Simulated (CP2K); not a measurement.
# PM6 run of C3H2O+ (SMILES [CH2+][C]=C=O)

What is the vertical electron affinity of C3H2O+ at PM6? 

The calculation is run with CP2K 2026.2.

1 further run of the same task is left out (set aside as unsound or not needed).

### Step 1. Starting point

C3H2O+ has 6 atoms, charge +1, and is taken as a doublet. As SMILES, `[CH2+][C]=C=O`. The coordinates come from a GFN2-xTB relaxation.

Bond lengths: C1–C2 1.283 Å, C2–C3 1.315 Å, C3–O4 1.131 Å, C1–H5 1.096 Å, C1–H6 1.095 Å. Angles: C1–C2–C3 179.8°, C2–C3–O4 179.9°, C2–C1–H5 123.8°, C2–C1–H6 123.7°, H5–C1–H6 112.5°.

### Step 2. Energy and gradient at PM6

molecule.inp reads:

```
&GLOBAL
  PROJECT_NAME molecule
  RUN_TYPE ENERGY_FORCE
  PRINT_LEVEL MEDIUM
&END GLOBAL
&FORCE_EVAL
  METHOD QS
  &DFT
    CHARGE 1
    MULTIPLICITY 2
    SPIN_POLARIZED T
    &QS
      METHOD PM6
      EPS_DEFAULT 1.0E-10
      &SE
        &COULOMB
          CUTOFF [angstrom] 50
          RC_RANGE [angstrom] 0
        &END COULOMB
        &EXCHANGE
          CUTOFF [angstrom] 50
          RC_RANGE [angstrom] 0
        &END EXCHANGE
      &END SE
    &END QS
    &POISSON
      PERIODIC NONE
      POISSON_SOLVER ANALYTIC
    &END POISSON
    &SCF
      SCF_GUESS ATOMIC
      EPS_SCF 1.0E-06
      MAX_SCF 150
      ADDED_MOS 8
      &DIAGONALIZATION
        ALGORITHM STANDARD
      &END DIAGONALIZATION
      &MIXING
        METHOD DIRECT_P_MIXING
        ALPHA 0.4
      &END MIXING
    &END SCF
    &PRINT
      &MOMENTS
        PERIODIC F
        REFERENCE COM
        MAX_MOMENT 1
      &END MOMENTS
      &MO ON
        ENERGIES T
        OCCUPATION_NUMBERS T
        NDIGITS 6
        &EACH
          QS_SCF 0
        &END EACH
        ADD_LAST NUMERIC
      &END MO
      &HIRSHFELD OFF
      &END HIRSHFELD
    &END PRINT
  &END DFT
  ! structure
  &SUBSYS
    ! vacuum box
    &CELL
      ABC 18 20 17.8
      PERIODIC NONE
    &END CELL
    &COORD
      C      8.929435    11.399105     8.723550
      C      9.288625    10.221885     9.086950
      C      9.660195     9.016025     9.457360
      O      9.980925     7.979065     9.775850
      H      9.499205    12.020935     8.024150
      H      8.019075    11.893205     9.078540
    &END COORD
  &END SUBSYS
  &PRINT
    &FORCES ON
    &END FORCES
  &END PRINT
&END FORCE_EVAL
```

On the command line:

```sh
$ OMP_NUM_THREADS=1 cp2k.psmp -i molecule.inp -o molecule.out
```

The program printed:

```text
CP2K| version string:                                       CP2K version 2026.2
[...]
 GLOBAL| Method name                                                        CP2K
[...]
 GLOBAL| Run type                                                   ENERGY_FORCE
[...]
                             - Atoms:                                          6
[...]
                             - Spherical basis functions:                     18
[...]
 Number of electrons:                                                         10
[...]
     1 P_Mix/Diag. 0.40E+00    0.0     0.33965642       -19.3652850526 -1.94E+01
[...]
    24 DIIS/Diag.  0.70E-07    0.0     0.00000052       -24.8105690586 -2.92E-12
  *** SCF run converged in    24 steps ***
  Core-core repulsion energy [eV]:                           1030.91292629188024
  Core Hamiltonian energy [eV]:                             -1067.53040505063450
  Two-electron integral energy [eV]:                        -1277.02487918976067
  Electronic energy [eV]:                                   -1706.04284464551483
  Total energy [eV]:                                         -675.12991835363459
  Atomic reference energy [eV]:                               684.55878279892477
  Heat of formation [kcal/mol]:                               217.43479676842500
[...]
 SE_DIPOLE| Moment [Debye]          0.65508248      -2.14491250       0.66237697
 SE_DIPOLE| Derivative [a.u.]       0.00000000       0.00000000       0.00000000
 ENERGY| Total FORCE_EVAL ( QS ) energy [hartree]            -24.810569058617553
 FORCES| Atomic forces [hartree/bohr]
 FORCES|   Atom     x               y               z               |f|
 FORCES|      1 -3.66185361E-03  1.23106126E-02 -3.87222869E-03   1.34147125E-02
 FORCES|      2 -2.96535717E-03  9.89524914E-03 -3.10749785E-03   1.07873000E-02
 FORCES|      3  9.74225820E-04 -3.07474206E-03  9.58143484E-04   3.36469814E-03
 FORCES|      4  8.61704980E-03 -2.81007296E-02  8.64371949E-03   3.06368803E-02
 FORCES|      5  4.13322280E-03  4.84267655E-03 -5.24622723E-03   8.24972406E-03
 FORCES|      6 -7.09728765E-03  4.12693328E-03  2.62409079E-03   8.61910220E-03
 FORCES| Sum     2.77555756E-17 -5.55111512E-17 -1.80411242E-16
 FORCES| Total atomic force                                       1.90788039E-16
[...]
```

Run time: 0.92 s. Hardware: 1 thread of Intel Xeon 6975P-C (Granite Rapids), shared host; peak memory 0.19 GiB.

### Step 3. Singlet neutral C3H2O, same level

gas.inp reads:

```
&GLOBAL
    PROJECT gas
    RUN_TYPE ENERGY_FORCE
    PRINT_LEVEL MEDIUM
&END GLOBAL

&FORCE_EVAL
    METHOD Quickstep
    &DFT
        # Quickstep
        &QS
            METHOD PM6
            EPS_DEFAULT 1.0E-10
            &SE
                &COULOMB
                    CUTOFF [angstrom] 50
                    RC_RANGE [angstrom] 0
                &END COULOMB
                &EXCHANGE
                    CUTOFF [angstrom] 50
                    RC_RANGE [angstrom] 0
                &END EXCHANGE
            &END SE
        &END QS
        # cluster boundary conditions
        &POISSON
            PERIODIC NONE
            POISSON_SOLVER ANALYTIC
        &END POISSON
        # SCF settings
        &SCF
            SCF_GUESS ATOMIC
            EPS_SCF 1.0E-06
            MAX_SCF 100
            ADDED_MOS 2
            &DIAGONALIZATION
                ALGORITHM STANDARD
            &END DIAGONALIZATION
            &MIXING
                METHOD DIRECT_P_MIXING
                ALPHA 0.4
            &END MIXING
        &END SCF
        &PRINT
            &MOMENTS
                PERIODIC F
                REFERENCE COM
                MAX_MOMENT 1
            &END MOMENTS
            &MO ON
                ENERGIES T
                OCCUPATION_NUMBERS T
                NDIGITS 6
                &EACH
                    QS_SCF 0
                &END EACH
                ADD_LAST NUMERIC
            &END MO
            &HIRSHFELD OFF
            &END HIRSHFELD
        &END PRINT
    &END DFT
    # structure
    &SUBSYS
        &CELL
            ABC 18 20 17.8
            PERIODIC NONE
        &END CELL
        &COORD
            C      8.929435    11.399105     8.723550
            C      9.288625    10.221885     9.086950
            C      9.660195     9.016025     9.457360
            O      9.980925     7.979065     9.775850
            H      9.499205    12.020935     8.024150
            H      8.019075    11.893205     9.078540
        &END COORD
    &END SUBSYS
    # extra output
    &PRINT
        &FORCES ON
        &END FORCES
    &END PRINT
&END FORCE_EVAL
```

On the command line:

```sh
$ OMP_NUM_THREADS=1 cp2k.psmp -i gas.inp -o gas.out
```

The program printed:

```text
CP2K| version string:                                       CP2K version 2026.2
[...]
 GLOBAL| Method name                                                        CP2K
[...]
 GLOBAL| Run type                                                   ENERGY_FORCE
[...]
                             - Atoms:                                          6
[...]
                             - Spherical basis functions:                     18
[...]
 Number of electrons:                                                         20
[...]
     1 P_Mix/Diag. 0.40E+00    0.0     0.66992849       -19.8294530906 -1.98E+01
[...]
    17 DIIS/Diag.  0.86E-07    0.0     0.00000029       -25.1259833389 -2.68E-12
  *** SCF run converged in    17 steps ***
  Core-core repulsion energy [eV]:                           1030.91292629188024
  Core Hamiltonian energy [eV]:                             -1111.43228087180819
  Two-electron integral energy [eV]:                        -1206.38684565457356
  Electronic energy [eV]:                                   -1714.62570369909486
  Total energy [eV]:                                         -683.71277740721473
  Atomic reference energy [eV]:                               684.55878279892477
  Heat of formation [kcal/mol]:                                19.50934934729623
[...]
 SE_DIPOLE| Moment [Debye]          0.50286011      -1.65162694       0.51141935
 SE_DIPOLE| Derivative [a.u.]       0.00000000       0.00000000       0.00000000
 ENERGY| Total FORCE_EVAL ( QS ) energy [hartree]            -25.125983338862170
 FORCES| Atomic forces [hartree/bohr]
 FORCES|   Atom     x               y               z               |f|
 FORCES|      1 -9.09417768E-03  3.00739048E-02 -9.34680407E-03   3.27796669E-02
 FORCES|      2  2.05278111E-02 -6.65169908E-02  2.03935623E-02   7.25382552E-02
 FORCES|      3 -3.33219581E-02  1.08343619E-01 -3.33170674E-02   1.18147026E-01
 FORCES|      4  2.07125635E-02 -6.73271343E-02  2.07159904E-02   7.34241483E-02
 FORCES|      5 -1.38265551E-04 -2.48759054E-03  1.36526847E-03   2.84098259E-03
 FORCES|      6  1.31402676E-03 -2.08580862E-03  1.89050282E-04   2.47244897E-03
 FORCES| Sum     1.38777878E-17  4.99600361E-16  2.08166817E-16
 FORCES| Total atomic force                                       5.41411616E-16
[...]
```

It took 0.92 s on 1 thread of Intel Xeon 6975P-C (Granite Rapids), shared host; peak memory 0.18 GiB.

### Step 4. Results

Level: PM6.

```
                                                        quantity           value
                                    doublet C3H2O+: total energy    -24.81057 Eh
              doublet C3H2O+: HOMO energy (highest over α and β)       -16.58 eV
               doublet C3H2O+: LUMO energy (lowest over α and β)        -8.19 eV
       doublet C3H2O+: heat of formation at this unrelaxed shape  217.4 kcal/mol
                        doublet C3H2O+: largest force on an atom      1.575 eV/Å
                             singlet neutral C3H2O: total energy    -25.12598 Eh
                            singlet neutral C3H2O: dipole moment          1.80 D
                              singlet neutral C3H2O: HOMO energy        -9.02 eV
                              singlet neutral C3H2O: LUMO energy        -0.71 eV
                            singlet neutral C3H2O: HOMO–LUMO gap         8.31 eV
singlet neutral C3H2O: heat of formation at this unrelaxed shape   19.5 kcal/mol
                 singlet neutral C3H2O: largest force on an atom      6.075 eV/Å
             vertical electron affinity (to the singlet neutral)        8.583 eV
```

At fixed nuclei the extra electron is bound by 8.58 eV (198 kcal/mol). The largest force (doublet C3H2O+) is 1.58 eV/Å: the shape isn't a stationary point for this species at this level. 
